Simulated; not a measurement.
# Worked example: the barrier

An elementary step of CH₅FN₂O, closed shell (CH₄N₂O ([NH][C]([NH2])[OH]) + HF → CH₄N₂O ([NH][C]([NH2])[OH]) + HF; bonds formed: H1–F7, N5–H6; bonds broken: H1–N2, H6–F7). “Start” is the structure reached by relaxing down from the saddle towards the reactants; PBE0-D4/def2-TZVP structures. The saddle:

```
10
angstrom
H 0.3866 -1.4675 0.5078
N 0.0133 -1.1101 -0.4815
C -0.1694 0.1797 -0.4427
O -0.5683 0.7965 -1.5540
N 0.0364 0.8133 0.6944
H 0.4169 0.0981 1.4413
F 0.7643 -1.2184 1.7980
H -0.2277 -1.6179 -1.3132
H -0.7888 1.7147 -1.3683
H 0.1367 1.8116 0.7183
```

Program: an electronic-structure code. Basis: def2-TZVPP and def2-QZVPP. Cores are frozen in the correlated methods.

Energies in eV:

| quantity | saddle | start |
| --- | --- | --- |
| Hartree–Fock, triple zeta (X = 3) | -8819.70014 | -8820.37786 |
| Hartree–Fock, quadruple zeta (X = 4) | -8820.11134 | -8820.78338 |
| MP2 correlation, X = 3 | -29.84162 | -29.59694 |
| MP2 correlation, X = 4 | -32.21434 | -31.95068 |
| CCSD(T) correlation, X = 3 | -31.35388 | -31.13106 |

Q: Work out the barrier at the basis limit: extrapolate Hartree–Fock as E(X) = E∞ + A exp(−7.88 √X) and the MP2 correlation as E(X) = E∞ + B X^−2.97 (the exponents that Neese and Valeev fitted for def2-TZVPP and QZVPP), then add CCSD(T) − MP2 in triple zeta.

A: Each step is linear, so take the differences first (saddle − start): Hartree–Fock 0.67772 (X = 3) and 0.67204 (X = 4); MP2 correlation -0.24468 and -0.26366; CCSD(T) correlation -0.22282.
Two points give E∞ = E(4) + w [E(4) − E(3)], with w = 1/(exp(7.88 (2 − √3)) − 1) = 0.1377 for Hartree–Fock and w = 1/((4/3)^2.97 − 1) = 0.7407 for the correlation.
Hartree–Fock: 0.67204 + 0.1377 × (-0.00568) = 0.6713 eV.
MP2 correlation: -0.26366 + 0.7407 × (-0.01898) = -0.2777 eV.
CCSD(T) − MP2: -0.22282 − (-0.24468) = 0.0219 eV.
Sum: 0.6713 + (-0.2777) + 0.0219 = 0.4155 eV, or 9.58 kcal/mol. Plain CCSD(T) in triple zeta gives 0.4549 eV, so the larger basis shifts the result by -0.0394 eV.

T1 diagnostic: at most 0.014.

Labels in which every atom is bracketed show which atoms are joined, not bond orders.

For scale, one of the runs: CCSD(T)/def2-TZVPP, 225 basis functions (an equivalent command: `dft run in.yaml --threads 4`). The run took 97 s on 4 CPU threads (shared host), with 4.1 GiB of host memory at its peak.
